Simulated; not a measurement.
Reaction (atomization): `C1CC2=C1CC2` → 6 C• + 8 H•

Gas-phase electronic energies from the program, PBE0-D4/def2-TZVP geometries. CBS: MP2 limit from def2 TZ/QZ plus the TZ coupled-cluster correction, frozen cores. This one scheme is used for every species, atoms too. DFT in def2-TZVPP. B3LYP here is the variant with VWN-RPA as its local correlation; programs differ in this. HSE06 is defined as in plane-wave codes. Open shells (•) are unrestricted, without spin–orbit coupling. Spin–orbit coupling would lower the free atoms: a little for C.

```tsv
level	ΔE (kJ/mol)	difference from CCSD(T)/CBS
LDA (SPW92)	6825.0	933.8
PBE-D4	6099.9	208.7
revPBE-D4	5948.8	57.6
BLYP-D4	5882.5	-8.7
r2SCAN-D4	5927.5	36.3
B97M-V	5920.0	28.8
PBE0-D4	5998.8	107.6
B3LYP-D4	5897.0	5.8
r2SCANh-D4	5898.3	7.1
r2SCAN0-D4	5857.0	-34.2
HSE06-D4	6003.6	112.4
CAM-B3LYP-D4	5920.0	28.8
ωB97X-V	5915.5	24.3
ωB97M-V	5926.2	35.0
B2PLYP	5847.1	-44.1
PBE-QIDH	5935.0	43.8
PBE	6072.6	181.4
revPBE	5855.0	-36.2
r2SCAN	5920.5	29.3
PBE0	5976.0	84.8
B3LYP	5853.5	-37.7
r2SCANh	5891.0	-0.2
r2SCAN0	5849.0	-42.2
HSE06	5982.6	91.4
BHLYP	5695.0	-196.2
CAM-B3LYP	5897.2	6.0
LC-ωPBE	5942.1	50.9
HF/def2-SVP	4419.2	-1472.0
MP2/def2-SVP	5766.9	-124.3
CCSD/def2-SVP	5610.9	-280.3
CCSD(T)/def2-SVP	5682.4	-208.8
HF/def2-TZVPP	4324.3	-1566.9
MP2/def2-TZVPP	5877.6	-13.6
SCS-MP2/def2-TZVPP	5823.8	-67.4
CCSD/def2-TZVPP	5660.5	-230.7
HF/def2-QZVPP	4328.9	-1562.3
MP2/def2-QZVPP	5955.5	64.3
HF/CBS(def2)	4329.7	-1561.5
MP2/CBS(def2)	6010.5	119.3
CCSD/CBS(def2)	5793.5	-97.7
CCSD(T)/CBS	5891.2	0
```

(1) What do rigid-rotor, harmonic-oscillator terms from PBE0-D4/def2-TZVP frequencies (298.15 K, 1 bar) make of the CCSD(T)/CBS value? (An estimate is asked.)

Largest T1 diagnostic among the species: 0.010.

## Answers

(1) The program gave: ΔZPE = -317.0 kJ/mol, ΔH = +5643.8 kJ/mol, ΔS = 1566 J/(mol·K), ΔG = +5176.9 kJ/mol. Open shells count their whole term as degenerate.

In def2-TZVPP, CCSD(T) changes the Hartree–Fock value by +1433.9 kJ/mol (the triples alone add +97.6 kJ/mol) and MP2 by +1553.2 kJ/mol; breaking electron pairs costs correlation energy, which Hartree–Fock lacks. The D4 term adds +43.5 kJ/mol with B3LYP and +22.9 kJ/mol with PBE0; it sums over pairs of atoms, weighted by their polarisabilities, and B3LYP, whose exchange is more repulsive, gets the larger term. From r2SCAN to r2SCAN0 (25 % exact exchange), in def2-TZVPP and without D4, ΔE moves by −71.5 kJ/mol: exact exchange takes away binding that semilocal exchange gives to molecules.

For atomizations the MP2-based limit and the directly extrapolated one differ by several kJ/mol either way, and by 10 to 25 for some Ge, Se and Sn compounds, so smaller differences from it don't rank the levels.

Wall times of runs on species here (14 atoms): revPBE-D4/def2-TZVPP single point, 1.5 s; LC-wPBE/def2-TZVPP single point, 1.9 s; B3LYP-D4/def2-TZVPP single point, 3.2 s; r2SCANh-D4/def2-TZVPP single point, 3.6 s; PBE0-D4/def2-TZVP relaxation, 11 s; CCSD(T)/def2-TZVPP single point, 2.8 min. They ran on 4 threads of Intel Xeon 6975P-C. The hosts were shared, so the times are rough. The program was a development build.
